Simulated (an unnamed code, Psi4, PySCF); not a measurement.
Complex: H2O (SMILES O) (first 3 atoms) with C2H4 (SMILES C=C); geometry from B3LYP-D3(BJ)/def2-TZVP.
(charge 0, multiplicity 1):
```xyz
9

O      0.13675     0.07344    -0.50662
H     -0.67680     0.52213    -0.75764
H      0.11648     0.04018     0.45891
C     -0.31494    -0.58444     2.81457
C      0.31339     0.58295     2.86478
H     -1.39443    -0.65328     2.87639
H      0.22484    -1.51825     2.71352
H      1.39300     0.65216     2.80696
H     -0.22673     1.51626     2.96956
```

Monomers are frozen at their geometry in the pair; levels with a basis set take the counterpoise correction. Rows marked so take none.

Frozen-core correlation. Rows in 6-31G* carry no dispersion term and start afresh at each structure (6-31G* with six Cartesian d functions).

The values were computed with the unnamed code; Psi4 for SAPT; PySCF for 6-31G* rows, the dispersion terms. Values without a source in brackets are computed.

| level | interaction energy (kcal/mol) |
|---|---|
| HF/aug-cc-pVTZ | -0.68 |
| BLYP-D3(BJ)/def2-TZVPPD | -2.63 |
| B3LYP/6-31G* (no counterpoise) | -2.98 |
| BHLYP/def2-TZVPPD | -1.90 |
| BHLYP-D4/def2-TZVPPD | -2.63 |
| B2PLYP/def2-TZVPPD | -1.92 |
| MP2/aug-cc-pVQZ | -2.58 |
| SCS-MP2/aug-cc-pVQZ | [?] |
| SAPT0/jun-cc-pV(D+d)Z | -1.96 |

**Question.** Complete the blanks.

**Answer.** 
- SCS-MP2/aug-cc-pVQZ, interaction energy (kcal/mol): -2.07
